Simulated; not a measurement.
Input:

Input:
```yaml
crystal:
  periodic: [false, false, false]
  atoms:
    - {symbol: O, position_ang: [0.48055385, 1.23179566, 0.07123776]}
    - {symbol: C, position_ang: [0.08562762, 0.07027235, -0.02389028]}
    - {symbol: N, position_ang: [1.00626554, -0.92842649, 0.11309204]}
    - {symbol: C, position_ang: [-1.36042777, -0.31419675, -0.10205132]}
    - {symbol: H, position_ang: [-1.96283413, 0.55313497, -0.36202520]}
    - {symbol: H, position_ang: [-1.50169577, -1.10859351, -0.83655991]}
    - {symbol: H, position_ang: [-1.68137161, -0.70252237, 0.86657569]}
    - {symbol: H, position_ang: [1.90641279, -0.63385265, -0.27388722]}
basis:
  gaussian:
    orbitals: 6-31G
magnetization: {spin_polarized: true, initial_magnetization: 1}
correlation: {method: ccsd_t, electrons: outside_noble_gas}
```

Predict the final energy.

-207.65916 Eh (CCSD(T)/6-31G). The basis has 44 functions.

It need not be the lowest isomer of its formula.

The determinant is spin-contaminated: <S^2> is 0.94 against 0.75 for a pure state.
